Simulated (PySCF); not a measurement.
**One shape, several levels: C4H8O (SMILES OC1CCC1)**

Aim: a comparison of 6 runs (BLYP/6-31G*, PBE/6-31G*, SVWN5/6-31G*, TPSS/6-31G*, r2SCAN/6-31G*, revPBE/6-31G*) of C4H8O. 

The calculation is run with PySCF 2.14.0.

2 further runs of the same task are left out: 2 set aside as unsound or not needed.

### Step 1. The system as given

C4H8O has 13 atoms, charge 0, and is taken as a singlet. As SMILES, `OC1CCC1`. One bond was lengthened or shortened from a relaxed shape.

Bond lengths: O1–C2 1.402 Å, C2–C3 1.536 Å, C3–C4 1.536 Å, C2–C5 1.544 Å, C4–C5 1.536 Å, O1–H6 1.107 Å, C2–H7 1.099 Å, C3–H8 1.087 Å, C3–H9 1.087 Å, C4–H10 1.088 Å, C4–H11 1.087 Å, C5–H12 1.088 Å, C5–H13 1.088 Å. Some angles: O1–C2–C3 113.5°, O1–C2–C5 117.3°, C3–C2–C5 89.2°, C2–C3–C4 89.4°, C3–C4–C5 89.5°, C2–C5–C4 89.1°, O1–C2–H7 110.5°, C3–C2–H7 112.6°, C5–C2–H7 112.2°, C2–O1–H6 109.1°.

### Step 2. A single-point energy at BLYP/6-31G(d) (spherical functions) (run 1)

Contents of calc.py:

```python
from pyscf import gto, dft

mol = gto.M(
    atom='''
O   -1.469757   0.024158   1.318704
C   -0.175977   0.107448   0.784584
C    0.338663  -1.222972   0.215324
C    0.782343  -0.487842  -1.058356
C   -0.026527   0.740808  -0.615406
H   -1.839310   1.045520   1.531960
H    0.514643   0.549508   1.516434
H   -0.488237  -1.907272   0.045414
H    1.112673  -1.724812   0.789694
H    1.853123  -0.297502  -1.080956
H    0.482783  -0.941242  -1.999666
H    0.481373   1.702118  -0.660326
H   -0.987367   0.813418  -1.121196
''',
    verbose=4,
    max_memory=1860,
    basis='6-31g*',
    spin=0,
)

mf = dft.RKS(mol)
mf.xc = 'blyp'
mf.grids.level = 5
mf.conv_tol = 1e-10
mf.kernel()
if not mf.converged:
    mf = mf.newton().run(mf.mo_coeff, mf.mo_occ)

energy = mf.e_tot
print(f'total energy: {energy:.8f} hartree')
```

Run with:

```
OMP_NUM_THREADS=1 python calc.py
```

The log of the run:

```text
PySCF version 2.14.0

[... 85 lines left out ...]
converged SCF energy = -232.288797027648
total energy: -232.28879703 hartree
```

Wall time 27 s (1 thread of Intel Xeon at 2.70GHz, shared host); peak memory 0.44 GiB.

### Step 3. A single-point energy at PBE/6-31G(d) (spherical functions) (run 2)

Contents of job.py:

```python
from pyscf import gto, dft

molecule = gto.Mole()
molecule.atom = [
    ('O', (-1.469757, 0.024158, 1.318704)),
    ('C', (-0.175977, 0.107448, 0.784584)),
    ('C', (0.338663, -1.222972, 0.215324)),
    ('C', (0.782343, -0.487842, -1.058356)),
    ('C', (-0.026527, 0.740808, -0.615406)),
    ('H', (-1.839310, 1.045520, 1.531960)),
    ('H', (0.514643, 0.549508, 1.516434)),
    ('H', (-0.488237, -1.907272, 0.045414)),
    ('H', (1.112673, -1.724812, 0.789694)),
    ('H', (1.853123, -0.297502, -1.080956)),
    ('H', (0.482783, -0.941242, -1.999666)),
    ('H', (0.481373, 1.702118, -0.660326)),
    ('H', (-0.987367, 0.813418, -1.121196)),
]
molecule.max_memory = 1860
molecule.verbose = 3
molecule.basis = '6-31g*'
molecule.build()

myscf = dft.RKS(molecule)
myscf.xc = 'pbe'
myscf.conv_tol = 1e-10
myscf.grids.level = 5
myscf.kernel()
if not myscf.converged:
    myscf = myscf.newton().run(myscf.mo_coeff, myscf.mo_occ)

energy = myscf.e_tot
print(f'total energy: {energy:.8f} hartree')
```

Run with:

```
OMP_NUM_THREADS=1 python job.py
```

The log of the run:

```text
converged SCF energy = -232.104968625085
total energy: -232.10496863 hartree
```

It took 28 s on 1 thread of Intel Xeon at 2.70GHz, shared host; peak memory 0.44 GiB.

Runs 3 to 4 aren't shown in full; the table further down has their settings and results.

### Step 4. The energy at r2SCAN/6-31G(d) (spherical functions) (run 5)

Contents of run.py:

```python
from pyscf import gto, dft

mol = gto.Mole()
mol.atom = '''
O     -2.777438     0.045652     2.491989
C     -0.332548     0.203047     1.482649
C      0.639980    -2.311082     0.406903
C      1.478414    -0.921888    -2.000003
C     -0.050129     1.399924    -1.162949
H     -3.475792     1.975746     2.894985
H      0.972534     1.038420     2.865645
H     -0.922634    -3.604222     0.085820
H      2.102647    -3.259422     1.492305
H      3.501895    -0.562197    -2.042711
H      0.912328    -1.778690    -3.778821
H      0.909663     3.216537    -1.247835
H     -1.865853     1.537137    -2.118753
'''
mol.max_memory = 1860
mol.unit = 'bohr'
mol.charge = 0
mol.spin = 0
mol.basis = '6-31g*'
mol.verbose = 3
mol.build()

myscf = dft.RKS(mol, xc='r2scan')
myscf.grids.level = 5
myscf.conv_tol = 1e-10
myscf.kernel()
if not myscf.converged:
    myscf = myscf.newton().run(myscf.mo_coeff, myscf.mo_occ)

e_final = myscf.e_tot
print(f'total energy: {e_final:.8f} hartree')
```

Run with:

```
OMP_NUM_THREADS=1 python run.py
```

The log of the run:

```text
converged SCF energy = -232.261861097662
total energy: -232.26186110 hartree
```

Run time: 52 s. Hardware: 1 thread of Intel Xeon at 2.70GHz, shared host; peak memory 0.48 GiB.

### Step 5. The energy at revPBE/6-31G(d) (spherical functions) (run 6)

Contents of job.py:

```python
from pyscf import gto, dft

mol = gto.M(
    atom=[
    ('O', (-1.469757, 0.024158, 1.318704)),
    ('C', (-0.175977, 0.107448, 0.784584)),
    ('C', (0.338663, -1.222972, 0.215324)),
    ('C', (0.782343, -0.487842, -1.058356)),
    ('C', (-0.026527, 0.740808, -0.615406)),
    ('H', (-1.839310, 1.045520, 1.531960)),
    ('H', (0.514643, 0.549508, 1.516434)),
    ('H', (-0.488237, -1.907272, 0.045414)),
    ('H', (1.112673, -1.724812, 0.789694)),
    ('H', (1.853123, -0.297502, -1.080956)),
    ('H', (0.482783, -0.941242, -1.999666)),
    ('H', (0.481373, 1.702118, -0.660326)),
    ('H', (-0.987367, 0.813418, -1.121196)),
],
    verbose=3,
    max_memory=1860,
    spin=0,
    basis='6-31g*',
)

mf = dft.RKS(mol, xc='revpbe')
mf.conv_tol = 1e-10
mf.grids.level = 5
mf.kernel()
if not mf.converged:
    mf = mf.newton().run(mf.mo_coeff, mf.mo_occ)

e_final = mf.e_tot
print(f'total energy: {e_final:.8f} hartree')
```

Run with:

```
OMP_NUM_THREADS=1 python job.py
```

The log of the run:

```text
converged SCF energy = -232.332730497303
total energy: -232.33273050 hartree
```

It took 28 s on 1 thread of Intel Xeon at 2.70GHz, shared host; peak memory 0.44 GiB.

### Step 6. The series

| run | level | energy (Eh) | dipole moment (D) | HOMO energy (eV) | LUMO energy (eV) | wall time |
| --- | --- | --- | --- | --- | --- | --- |
| 1 | BLYP/6-31G* (spherical functions) | -232.288797 | 1.39 | -5.22 | 0.46 | 27 s |
| 2 | PBE/6-31G* (spherical functions) | -232.104969 | 1.42 | -5.33 | 0.46 | 28 s |
| 3 | SVWN5/6-31G* (spherical functions) | -230.381334 | 1.48 | -5.40 | 0.32 | 16 s |
| 4 | TPSS/6-31G* (spherical functions) | -232.442539 | 1.44 | -5.47 | 0.70 | 50 s |
| 5 | r2SCAN/6-31G* (spherical functions) | -232.261861 | 1.50 | -5.75 | 0.96 | 52 s |
| 6 | revPBE/6-31G* (spherical functions) | -232.332730 | 1.40 | -5.30 | 0.53 | 28 s |

### Step 7. What came out

| quantity | value |
| --- | --- |
| run 6: total energy | -232.33273 Eh |
| run 6: dipole moment | 1.40 D |
| run 6: HOMO energy | -5.30 eV |
| run 6: LUMO energy | 0.53 eV |
| run 6: HOMO–LUMO gap | 5.82 eV |

**Reading.** The dipole moment (its size) runs from 1.39 D (BLYP/6-31G*) to 1.50 D (r2SCAN/6-31G*). The HOMO–LUMO gap runs from 5.67 eV (BLYP/6-31G*) to 6.71 eV (r2SCAN/6-31G*). Totals of different functionals can't be ranked against each other. All runs together took 3.3 min, the longest 52 s.
